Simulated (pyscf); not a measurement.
One insertion on the singlet surface with elements of a group swapped. Each barrier is for the saddle that its search found, which need not be the lowest one or have the same shape in every row. CCSD(T)/def2-TZVPP + ΔMP2(QZVPP), kJ/mol, from the separated reactants. Single points on ωB97X-D3(BJ)/def2-SVP structures (PySCF, gas phase). Correlated levels are frozen-core, on RHF or UHF. ΔMP2 is the change of the MP2 total energy from the triple- to the quadruple-zeta basis.

```json
[
 {"step": "`[AsH3]` + `[SiH2]` [singlet] → `[SiH3][AsH2]`", "barrier": "-44.0", "reaction energy": "-262.2", "imaginary mode (i cm⁻¹)": "407"},
 {"step": "`[AsH3]` + `[GeH2]` [singlet] -> `[GeH3][AsH2]`", "barrier": "8.5", "reaction energy": "[?]", "imaginary mode (i cm⁻¹)": "695"},
 {"step": "`[SbH3]` + `[GeH2]` [singlet] -> `[GeH3][SbH2]`", "barrier": "-37.9", "reaction energy": "-220.3", "imaginary mode (i cm⁻¹)": "427"},
 {"step": "`[PH3]` + `[SiH2]` [singlet] → `[SiH3][PH2]`", "barrier": "-19.8", "reaction energy": "-251.6", "imaginary mode (i cm⁻¹)": "697"},
 {"step": "`[BiH3]` + `[GeH2]` [singlet] → `[GeH3][BiH2]`", "barrier": "-50.5", "reaction energy": "-227.8", "imaginary mode (i cm⁻¹)": "325"}
]
```

Task: Fill in the missing entry.

Result: 
- `[AsH3]` + `[GeH2]` [singlet] -> `[GeH3][AsH2]`, reaction energy: -208.0

Row 1: On the reactant side the descent ends in an adduct with a As–Si, H–Si contact, 56.1 kJ/mol under the separated species and 1.6 kJ/mol under the saddle at ωB97X-D3(BJ)/def2-TZVP. Row 2: On the reactant side the descent ends in an adduct with a As–Ge contact, 36.3 kJ/mol under the separated species and 36.5 kJ/mol under the saddle at ωB97X-D3(BJ)/def2-TZVP. Row 3: On the reactant side the descent ends in an adduct with a Ge–Sb contact, 56.9 kJ/mol under the separated species and 6.4 kJ/mol under the saddle at ωB97X-D3(BJ)/def2-TZVP. Row 4: On the reactant side the descent ends in an adduct with a H–Si contact, 37.3 kJ/mol under the separated species and 10.3 kJ/mol under the saddle at ωB97X-D3(BJ)/def2-TZVP. Row 5: On the reactant side the descent ends in an adduct with a Bi–Ge, Ge–H contact, 70.0 kJ/mol under the separated species and 2.2 kJ/mol under the saddle at ωB97X-D3(BJ)/def2-TZVP. Row 2's saddle lies much further above its adduct than the others do, so its high barrier may come from a different route and not from the change of elements alone. Lower saddles were not ruled out. The CCSD(T) − MP2 part came from the unnamed code, without density fitting, on the same reference. The frozen core leaves the outer d or s,p core shells of the metals and heavy elements correlated in the MP2 and CC values, and def2-TZVPP describes them poorly, which can shift differences by a few kcal/mol. Elements up to Kr have no core potential and no relativistic terms here. Elements past Kr carry the def2 core potentials, without spin-orbit coupling.
